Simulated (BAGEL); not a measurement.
**ROHF/def2-TZVPP (density fitting with qzvpp-jkfit) run of SiHF2 (SMILES F[SiH]F)**

What is the energy change on altering one bond length of SiHF2 at ROHF/def2-TZVPP (density fitting with qzvpp-jkfit)? 

Program for the calculation: BAGEL 1.2.2.

## Step 1: The molecule

SiHF2: 4 atoms, total charge 0, spin state doublet. As SMILES, `F[SiH]F`. Geometry: relaxed at GFN2-xTB.

Bond lengths: F1–Si2 1.606 Å, Si2–F3 1.606 Å, Si2–H4 1.439 Å. Angles: F1–Si2–F3 100.4°, F1–Si2–H4 108.7°, F3–Si2–H4 108.6°.

## Step 2: The energy at ROHF/def2-TZVPP (density fitting with qzvpp-jkfit)

Input file calc.json:

```json
{ "bagel" : [

{
  "title" : "molecule",
  "basis" : "tzvpp",
  "df_basis" : "qzvpp-jkfit",
  "angstrom" : "true",
  "geometry" : [
    { "atom" : "F", "xyz" : [       1.226950,       0.652980,      -0.410280 ] },
    { "atom" : "Si", "xyz" : [      -0.028060,      -0.342890,      -0.301090 ] },
    { "atom" : "F", "xyz" : [      -1.234200,       0.716240,      -0.252780 ] },
    { "atom" : "H", "xyz" : [       0.035310,      -1.026330,       0.964150 ] }
  ]
},

{
  "title" : "rohf",
  "nopen" : 1
},

{
  "title" : "print",
  "file" : "orbitals.molden",
  "orbitals" : "true"
}

]}
```

Run with:

```
$ BAGEL_NUM_THREADS=1 BAGEL calc.json > calc.out
```

What it wrote:

```text
* using 1 threads per process

  ===============================================================
  ===============================================================

  *** Geometry ***

  { "atom" : "F", "xyz" : [      2.318599,      1.233953,     -0.775317 ] },
  { "atom" : "Si", "xyz" : [     -0.053026,     -0.647968,     -0.568978 ] },
  { "atom" : "F", "xyz" : [     -2.332300,      1.353497,     -0.477685 ] },
  { "atom" : "H", "xyz" : [      0.066726,     -1.939483,      1.821979 ] },

  Number of auxiliary basis functions:      300

  Since a DF basis is specified, we compute 2- and 3-index integrals:
    o Being stored without compression. Storage requirement is 0.033 GB

  Number of basis functions:      118
  Number of electrons      :       33

    * METHOD: MOLECULE                             0.10

  *** Open-shell HF ***

  === Nuclear Repulsion ===
   109.4101230507

      * DIIS with orbital gradients will be used.

  === ROHF iteration (tzvpp) ===
      0       -488.30144183          0.04626741           0.07
      1       -488.45306704          0.03380912           0.08
      2       -488.52558284          0.02209798           0.08
      3       -488.57925597          0.00116286           0.08
      4       -488.58010419          0.00039730           0.08
      5       -488.58029671          0.00010239           0.08
      6       -488.58034416          0.00001717           0.08
      7       -488.58035603          0.00000476           0.08
      8       -488.58035671          0.00000155           0.08
      9       -488.58035684          0.00000078           0.08
     10       -488.58035685          0.00000016           0.08
     11       -488.58035687          0.00000005           0.08
     12       -488.58035687          0.00000002           0.08
     13       -488.58035688          0.00000001           0.08
    * SCF iteration converged.

    * S^2 (ROHF) is 0.7500

    * Permanent dipole moment:
           (    0.020692,     0.867786,    -0.023730) a.u.

    * METHOD: ROHF                                 1.20

    * METHOD: PRINT                                0.02

  ===============================================================
```

Wall time 1.5 s (1 thread of Arm Neoverse V2, shared host); peak memory 0.1 GiB.

## Step 3: The distorted shape at the same level

Input file hf.json:

```json
{ "bagel": [

{
  "title": "molecule",
  "basis": "tzvpp",
  "df_basis": "qzvpp-jkfit",
  "angstrom": true,
  "geometry": [
    { "atom": "F", "xyz": [       1.854484,       1.150938,      -0.464877 ] },
    { "atom": "Si", "xyz": [      -0.028060,      -0.342890,      -0.301090 ] },
    { "atom": "F", "xyz": [      -1.234200,       0.716240,      -0.252780 ] },
    { "atom": "H", "xyz": [       0.035310,      -1.026330,       0.964150 ] }
  ]
},

{ "title": "rohf", "nopen": 1 },

{ "title": "print", "file": "orbitals.molden", "orbitals": true }

]}
```

Run with:

```
$ BAGEL_NUM_THREADS=1 BAGEL hf.json > hf.out
```

What it wrote:

```text
* using 1 threads per process

  ===============================================================
  ===============================================================

  *** Geometry ***

  { "atom" : "F", "xyz" : [      3.504467,      2.174958,     -0.878490 ] },
  { "atom" : "Si", "xyz" : [     -0.053026,     -0.647968,     -0.568978 ] },
  { "atom" : "F", "xyz" : [     -2.332300,      1.353497,     -0.477685 ] },
  { "atom" : "H", "xyz" : [      0.066726,     -1.939483,      1.821979 ] },

  Number of auxiliary basis functions:      300

  Since a DF basis is specified, we compute 2- and 3-index integrals:
    o Being stored without compression. Storage requirement is 0.033 GB

  Number of basis functions:      118
  Number of electrons      :       33

    * METHOD: MOLECULE                             0.10

  *** Open-shell HF ***

  === Nuclear Repulsion ===
    91.4805244679

      * DIIS with orbital gradients will be used.

  === ROHF iteration (tzvpp) ===
      0       -488.04728715          0.04945704           0.08
      1       -488.05235004          0.05243956           0.08
      2       -488.19143548          0.04120648           0.08
      3       -488.43454339          0.00246080           0.08
      4       -488.43736275          0.00119355           0.08
      5       -488.43842583          0.00066667           0.08
      6       -488.43882316          0.00027469           0.08
      7       -488.43894391          0.00009373           0.08
      8       -488.43898897          0.00003564           0.08
      9       -488.43899636          0.00001724           0.08
     10       -488.43899752          0.00001131           0.08
     11       -488.43899736          0.00000379           0.08
     12       -488.43899688          0.00000190           0.08
     13       -488.43899676          0.00000091           0.08
     14       -488.43899676          0.00000042           0.08
     15       -488.43899678          0.00000018           0.07
     16       -488.43899679          0.00000008           0.08
     17       -488.43899680          0.00000005           0.08
     18       -488.43899681          0.00000003           0.08
     19       -488.43899681          0.00000001           0.08
    * SCF iteration converged.

    * S^2 (ROHF) is 0.7500

    * Permanent dipole moment:
           (    1.525418,     2.043680,    -0.220575) a.u.

    * METHOD: ROHF                                 1.68

    * METHOD: PRINT                                0.02

  ===============================================================
```

It took 2 s on 1 thread of Arm Neoverse V2, shared host; peak memory 0.1 GiB.

## Step 4: What came out

At ROHF/def2-TZVPP (density fitting with qzvpp-jkfit):

| quantity | value |
| --- | --- |
| first shape: total energy | -488.58036 Eh |
| first shape: dipole moment | 2.21 D |
| first shape: ⟨S²⟩ | 0.750 |
| distorted shape: total energy | -488.43900 Eh |
| distorted shape: dipole moment | 6.51 D |
| distorted shape: ⟨S²⟩ | 0.750 |
| energy change with the F1–Si2 bond stretched from 1.606 to 2.409 Å | 3.847 eV |

**Reading.** With the F1–Si2 bond stretched from 1.606 to 2.409 Å the energy rises by 3.85 eV (89 kcal/mol). The first shape isn't relaxed at this level, so the change isn't measured from a minimum.
